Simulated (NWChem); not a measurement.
## Atomisation of acetone (C3H6O)

```xyz
10

C     -1.2876    -0.1173    -0.6166
C      0.0000     0.0000     0.1869
C      1.2876     0.1173    -0.6166
O      0.0000     0.0000     1.4069
H     -1.2512    -1.0007    -1.2882
H     -1.4213     0.7706    -1.2700
H     -2.1492    -0.2062     0.0698
H      2.1492     0.2062     0.0698
H      1.4213    -0.7706    -1.2700
H      1.2512     1.0007    -1.2882
```
Charge 0, spin multiplicity 1.

Program: NWChem. All single points use one geometry, from PBE/def2-SVP, a minimum by its harmonic frequencies.

Basis set: def2-TZVP. The atomisation energy is electronic alone: no zero-point, thermal, spin-orbit or counterpoise terms. No value is extrapolated to the basis-set limit. Free atoms are single determinants with multiplicities C 3, O 3, H 2.

No SCF solution was tested for a lower state. Open-shell Hartree-Fock references start from PBE0 orbitals.

Q: One of these methods gave an atomisation energy of 1119.1 kcal/mol. Which?
A) PBE0
B) HF
C) LDA (SVWN5)
D) BLYP

A: C, LDA (SVWN5). The others give 717.7 (HF), 971.3 (BLYP), 979.1 (PBE0).
